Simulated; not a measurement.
# CHN (hydrogen cyanide): MP2/ANO-RCC-VTZP (accuracy low)

Aim: the energy change on altering one bond length of CHN (hydrogen cyanide) at MP2/ANO-RCC-VTZP (accuracy low), from 2 runs. 

The results are computed with an electronic-structure code.

## 1. The system as given

CHN: 3 atoms, total charge 0, spin state singlet. SMILES: `C#N`. The coordinates come from a PBE0-D4/def2-TZVP relaxation.

Bond lengths: C1–N2 1.146 Å, C1–H3 1.069 Å. Angles: N2–C1–H3 180.0°.

## 2. Energy and gradient at MP2/ANO-RCC-VTZP (accuracy low)

input.yaml

```yaml
crystal:
  periodic: [false, false, false]
  atoms:
    - {symbol: C, position_ang: [-0.005600, -0.024400, -0.005600]}
    - {symbol: N, position_ang: [0.252000, 1.061000, 0.255200]}
    - {symbol: H, position_ang: [-0.246400, -1.036600, -0.249500]}
basis:
  gaussian:
    orbitals: ANO-RCC-VTZP
hamiltonian:
  pseudopotentials: {relativity: none}
scf:
  lower_state_search: standard
accuracy: low
output: {forces: true}
correlation:
  method: mp2
  electrons: outside_noble_gas
```

On the command line:

```
$ dft run input.yaml --threads 1 --pin off --max-ram 2610MiB --events-out events.jsonl --progress --plain --runs-dir runs
```

What it wrote:

```text
Warning: RAYON_NUM_THREADS=1 ignored (pool sized by the plan → 1); use --threads N
Functional definition: HF
  name "HF"
  exchange = exact_x
  correlation = 0
443 factors; integrals over basis functions are off by at most 9.7e-4 eV
mean field evaluation 1: about -2526.3931 eV, gradient 2.8e1 eV
mean field evaluation 2: about -2526.3942 eV, gradient 2.8e1 eV
mean field evaluation 4: about -2528.1961 eV, gradient 2.6e0 eV
mean field evaluation 8: about -2528.2258 eV, gradient 1.3e-4 eV
mean field -2528.22584264 eV, -92.9105860241 hartree, gradient 1.6e-6 eV, S^2 0.000000; 0 other end points of the search recorded, 0 dependent functions left out
2 core orbitals not correlated: weight in the atoms' cores, before any rotation towards them, 1.000 or more for the frozen orbitals, at most 0.000 for the correlated occupied ones
reference -2528.22584264 eV, -92.9105860241 hartree; 5, 5 occupied and 67, 67 virtual orbitals, 443 factors
second order -9.42269842 eV of doubles, -0.00000000 eV of singles
the calculation of the forces begins
WARN: the results are in doubt because the basis set is contracted for relativity, which is off
Total energy: -2537.64854107 eV, -93.2568638042 hartree
Atom 0 at    -0.005600    -0.024400    -0.005600 Å, force    -0.571627    -2.401114    -0.579063 eV/Å
Atom 1 at     0.252000     1.061000     0.255200 Å, force     0.533588     2.244868     0.540370 eV/Å
Atom 2 at    -0.246400    -1.036600    -0.249500 Å, force     0.038039     0.156246     0.038693 eV/Å
Dipole moment:    -0.141786    -0.596803    -0.143575 e Å
In doubt: the basis set is contracted for relativity, which is off
```

It took 2.2 s on 1 thread of Intel Xeon Platinum 8488C (Sapphire Rapids), shared host.

## 3. The distorted shape

input.yaml: that of step 2 with these lines changed.

```diff
@@ -3,4 +3,4 @@
   atoms:
-    - {symbol: C, position_ang: [-0.005600, -0.024400, -0.005600]}
-    - {symbol: N, position_ang: [0.252000, 1.061000, 0.255200]}
+    - {symbol: C, position_ang: [0.235198, 0.987793, 0.238298]}
+    - {symbol: N, position_ang: [0.492798, 2.073193, 0.499098]}
     - {symbol: H, position_ang: [-0.246400, -1.036600, -0.249500]}
```

On the command line:

```
$ dft run input.yaml --threads 1 --pin off --max-ram 2610MiB --events-out events.jsonl --progress --plain --runs-dir runs
```

What it wrote (excerpt; [...] marks lines left out):

```text
Warning: RAYON_NUM_THREADS=1 ignored (pool sized by the plan → 1); use --threads N
[... 2 set-up lines as earlier in the session ...]
[...]
442 factors; integrals over basis functions are off by at most 9.9e-4 eV
[...]
mean field -2522.47883534 eV, -92.6993874011 hartree, gradient 2.4e-6 eV, S^2 0.000000; 0 other end points of the search recorded, 0 dependent functions left out; unrestricted orbitals would lower it
unrestricted determinant -2523.83593730 eV, -92.7492599783 hartree, S^2 1.0713
2 core orbitals not correlated: weight in the atoms' cores, before any rotation towards them, 1.000 or more for the frozen orbitals, at most 0.000 for the correlated occupied ones
reference -2522.47883534 eV, -92.6993874011 hartree; 5, 5 occupied and 67, 67 virtual orbitals, 442 factors
second order -10.14494287 eV of doubles, -0.00000000 eV of singles
[...]
WARN: the results are in doubt because the basis set is contracted for relativity, which is off
Total energy: -2532.62377820 eV, -93.0722071749 hartree
Atom 0 at     0.235198     0.987793     0.238298 Å, force    -1.708319    -7.187175    -1.730030 eV/Å
Atom 1 at     0.492798     2.073193     0.499098 Å, force     0.865216     3.644031     0.876034 eV/Å
Atom 2 at    -0.246400    -1.036600    -0.249500 Å, force     0.843104     3.543144     0.853995 eV/Å
Dipole moment:    -0.183648    -0.772613    -0.185983 e Å
In doubt: the basis set is contracted for relativity, which is off
```

Wall time 3.3 s (1 thread of Intel Xeon Platinum 8488C (Sapphire Rapids), shared host).

## 4. What came out

Level: MP2/ANO-RCC-VTZP (accuracy low), 2 core orbitals frozen.

```
                                                         quantity         value
                                        first shape: total energy  -93.25686 Eh
                  first shape: dipole moment (correlated density)        3.03 D
         first shape: correlation energy (2 core orbitals frozen)    -346.3 mEh
                            first shape: largest force on an atom    2.535 eV/Å
                                    distorted shape: total energy  -93.07221 Eh
              distorted shape: dipole moment (correlated density)        3.92 D
     distorted shape: correlation energy (2 core orbitals frozen)    -372.8 mEh
                        distorted shape: largest force on an atom    7.587 eV/Å
energy change with the C1–H3 bond stretched from 1.069 to 2.137 Å      5.025 eV
```

**Reading.** One bond (distorted shape) is far stretched, which a spin-restricted single reference describes badly; perturbation theory on it can break down and give far too much correlation. With the C1–H3 bond stretched from 1.069 to 2.137 Å the energy rises by 5.02 eV (485 kJ/mol). The first shape isn't relaxed at this level, so the change isn't measured from a minimum. A restricted reference can't describe the breaking bond well at this length. The largest force (first shape) is 2.54 eV/Å: the shape isn't a stationary point for this species at this level. The accuracy setting (first shape) is loose, so the last digits carry no meaning. The basis (first shape) was made for a relativistic Hamiltonian, but the run is non-relativistic. The restricted solution (distorted shape) is unstable to spin breaking: an unrestricted one lies lower.
